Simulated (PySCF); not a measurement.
The calculation used core-valence-separated Tamm–Dancoff BHandHLYP/aug-pcX-1 (pcseg-1 on H, def2-SVPD on S) in PySCF, non-relativistic, gas phase, PBE0-D3(BJ)/def2-SVP geometry. BHandHLYP without relativity tends to put these K edges a few eV too low, so spacings mean more than positions.

Main lines of an unknown, eV (oscillator strength): C K: 285.4 (0.009), 285.7 (0.049), 285.8 (0.011), 285.9 (0.012), 286.1 (0.024). Listed: the first five lines at most of each edge with a tenth or more of its strongest line's intensity; roots within 0.03 eV on the same or equivalent atoms are summed. Only the lowest roots were sought, and the top ones are left out.

Task: Which candidate gives them?
A. `CCC1CSC1`
B. `C=CSCCC`
C. `CCSC1CC1`
D. `CCCC(C)=S`

Result: C. 

- `CCSC1CC1`: C K: 285.4 (0.009), 285.7 (0.049), 285.8 (0.011), 285.9 (0.012), 286.1 (0.024). First C line listed at 285.4 eV, hole on the methyl carbon.
- `C=CSCCC`: C K: 282.8 (0.055), 283.4 (0.066), 285.3 (0.009), 285.6 (0.016), 285.6 (0.008). First C line listed at 282.8 eV, hole on the terminal =CH2 carbon (1s→π*).
- `CCCC(C)=S`: C K: 282.0 (0.078), 284.6 (0.010), 285.7 (0.011), 285.8 (0.014), 286.0 (0.020). First C line listed at 282.0 eV, hole on the thiocarbonyl carbon (1s→π*).
- `CCC1CSC1`: C K: 284.8 (0.099), 285.5 (0.016), 286.0 (0.020), 286.0 (0.033), 286.1 (0.035). First C line listed at 284.8 eV, hole on the sp3 carbon bound to sulfur.

One conformer each; other structures than these candidates weren't tested.

Conformer computed: `[CH3:1][CH2:2][S:3][CH:4]1[CH2:5][CH2:6]1`: C1–C2–S3–C4 68°, C2–S3–C4–C5 71°.

Time and hardware: 4 timed runs behind this (inputs of 16 atoms) needed 19 to 57 s of wall time each, on one thread of Intel Xeon Platinum 8559C (where recorded). Some hosts were shared with other jobs.
